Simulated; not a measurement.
The input, for the program:

```yaml
crystal:
  periodic: [false, false, false]
  atoms:
    - {symbol: B, position_ang: [0.000000, -1.245508, 1.088522]}
    - {symbol: Cl, position_ang: [0.000000, 0.836908, -2.949100]}
    - {symbol: Cl, position_ang: [0.000000, -0.457104, 2.617168]}
basis:
  gaussian: {orbitals: cc-pVDZ}
magnetization: {spin_polarized: false, initial_magnetization: 1}
correlation: {method: bccd_t, electrons: valence, diis_vectors: 1}
```

```sh
$ dft run in.yaml --threads 1 --pin off --events-out ev --progress --plain --max-ram 2393MiB
```

Output:

```
523 factors; integrals over basis functions are off by at most 6.3e-4 eV
mean field evaluation 1: about -25669.8452 eV, gradient 2.4e1 eV
mean field evaluation 2: about -25669.8650 eV, gradient 2.4e1 eV
mean field evaluation 4: about -25675.1245 eV, gradient 2.1e1 eV
mean field evaluation 8: about -25676.7626 eV, gradient 9.8e-1 eV
mean field evaluation 16: about -25676.7738 eV, gradient 5.5e-6 eV
mean field evaluation 32: about -25676.7917 eV, gradient 1.4e-3 eV
mean field evaluation 64: about -25676.7688 eV, gradient 6.0e-1 eV
mean field evaluation 96: about -25676.7747 eV, gradient 1.4e-1 eV
mean field evaluation 128: about -25676.7766 eV, gradient 1.3e0 eV
mean field evaluation 160: about -25676.7914 eV, gradient 1.2e-2 eV
...
mean field evaluation 736: about -25670.4312 eV, gradient 1.1e0 eV
mean field evaluation 768: about -25676.9155 eV, gradient 2.1e-2 eV
determinant -25676.79166186 eV, -943.6046892190 hartree, with singles and doubles -25686.45337898 eV, -943.9597507742 hartree
determinant -25676.77384075 eV, -943.6040343052 hartree, with singles and doubles -25686.43813686 eV, -943.9591906366 hartree
determinant -25676.76959763 eV, -943.6038783735 hartree, with singles and doubles -25686.43487552 eV, -943.9590707845 hartree
determinant -25676.79166186 eV, -943.6046892190 hartree, with singles and doubles -25686.45337300 eV, -943.9597505544 hartree
determinant -25676.77384075 eV, -943.6040343052 hartree, with singles and doubles -25686.43811644 eV, -943.9591898862 hartree
determinant -25676.76959763 eV, -943.6038783735 hartree, with singles and doubles -25686.43484690 eV, -943.9590697328 hartree
11 core orbitals not correlated: weight in the atoms' cores, before any rotation towards them, 1.000 or more for the frozen orbitals, at most 0.000 for the correlated occupied ones
reference -25676.79166186 eV, -943.6046892190 hartree; 9, 8 occupied and 30, 31 virtual orbitals, 523 factors
second order -8.38248876 eV of doubles, -0.07487529 eV of singles
cycle   1  -9.65074110 eV  change    1.1e-2 eV  update   8.0e-3
cycle   2  -9.64967307 eV  change    1.1e-3 eV  update   1.5e-3
cycle   3  -9.64934318 eV  change    3.3e-4 eV  update   6.2e-4
cycle   4  -9.64873487 eV  change    6.1e-4 eV  update   2.0e-4
cycle   5  -9.64870262 eV  change    3.2e-5 eV  update   1.0e-4
cycle   6  -9.64865182 eV  change    5.1e-5 eV  update   3.8e-5
cycle   7  -9.64865278 eV  change   -9.7e-7 eV  update   2.4e-5
cycle   8  -9.64864790 eV  change    4.9e-6 eV  update   1.8e-5
perturbative correction -0.23932401 eV, -0.0087949952 hartree
Total energy: -25686.67963378 eV, -943.9680654846 hartree
```

Ran on 1 thread of Arm Neoverse V1, shared host: 17 s wall, 0.16 GiB peak host memory.
